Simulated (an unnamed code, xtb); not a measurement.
One start relaxed at several levels (xtb for GFN2-xTB, else the unnamed code in def2-TZVP; correlated levels with the program's default frozen cores; the unnamed code runs unrestricted): [formaldehyde]+ (intended: bonds C1–O2, C1–H3, C1–H4), positions of C1 and O2 exchanged.

```xyz
4

C      0.1400     0.8232    -0.8509
O      0.0001     0.0002    -0.0002
H      0.8049    -0.6920     0.2984
H     -0.9450    -0.1314     0.5528
```
Charge +1, spin multiplicity 2.

Bonds are judged by distance (1.2 times the sum of covalent radii, 1.32 for bridging hydrogen, 1.5 where pieces are held stiffly; atoms across a flat four-ring of two O, N, S or halogen bridges, and doubly bridged s-block atoms, are not joined).

The multiplicity alone is fixed; the levels may sit in different spatial states.

```csv
level,first stationary point,lowering from it (kcal/mol),final structure,point group,C–O bonds (Å),O–H bonds (Å),lowest mode (cm⁻¹),"rough cost (core-s, shared machine)"
GFN2-xTB,minimum,0.0,"lost C–H, C–H; formed O–H, O–H (bonds: 1 C–O, 2 H–O)",C2v,1.249,1.014,772,-
HF,minimum,0.0,"lost C–H, C–H; formed O–H, O–H (bonds: 1 C–O, 2 H–O)",C2v,1.385,0.968,520,7
CAM-B3LYP,minimum,0.0,"lost C–H, C–H; formed O–H, O–H (bonds: 1 C–O, 2 H–O)",C2v,1.378,0.993,564,10
MP2,minimum,0.0,"lost C–H, C–H; formed O–H, O–H (bonds: 1 C–O, 2 H–O)",C2v,1.388,0.992,510,10
CCSD(T),minimum,0.0,"lost C–H, C–H; formed O–H, O–H (bonds: 1 C–O, 2 H–O)",C2v,1.397,0.990,476,300
```

GFN2-xTB: Another start of this set ends 68.3 kcal/mol lower at this level (the intended structure, bonds C1–O2, C1–H3, C1–H4; C2v).
GFN2-xTB: This xTB method has no spin polarisation; the multiplicity only sets the occupations.
HF: Another start of this set ends 58.5 kcal/mol lower at this level (the intended structure, bonds C1–O2, C1–H3, C1–H4; C2v).
HF: At the end point <S²> = 0.76.
CAM-B3LYP: Another start of this set ends 61.7 kcal/mol lower at this level (the intended structure, bonds C1–O2, C1–H3, C1–H4; C2v).
CAM-B3LYP: At the end point <S²> = 0.75.
MP2: Another start of this set ends 55.5 kcal/mol lower at this level (the intended structure, bonds C1–O2, C1–H3, C1–H4; C2v).
MP2, CCSD(T): At the end point <S²> of the reference = 0.76.
CCSD(T): Another start of this set ends 60.0 kcal/mol lower at this level (the intended structure, bonds C1–O2, C1–H3, C1–H4; C2v).
